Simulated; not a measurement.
System: cubic perovskite KNbO₃ (cubic high-temperature phase). Method: rVV10 (PAW).

Numerical settings: plane-wave cutoff 520 eV, 8×8×8 k mesh, Fermi–Dirac smearing 0.01 eV, no spin polarisation, scalar-relativistic PAW data made under PBE.

Computed at the level's own relaxed cell.

Problem. Give the computed smallest direct gap on the k points sampled, pressure derivative B′ of the bulk modulus and bulk modulus.

Solution. 
- smallest direct gap on the k points sampled = 2.20 eV
- pressure derivative B′ of the bulk modulus = 4.5
- bulk modulus = 177 GPa

Note: the relaxation could not lower the start's symmetry, so the cell can be a saddle point above a distorted one.

Spin–orbit coupling is not included.

The computed numbers hold no vibrational or temperature effects.

It cost about 70 core-seconds (a rough figure) of CPU time.

The program is a code for electronic structure.
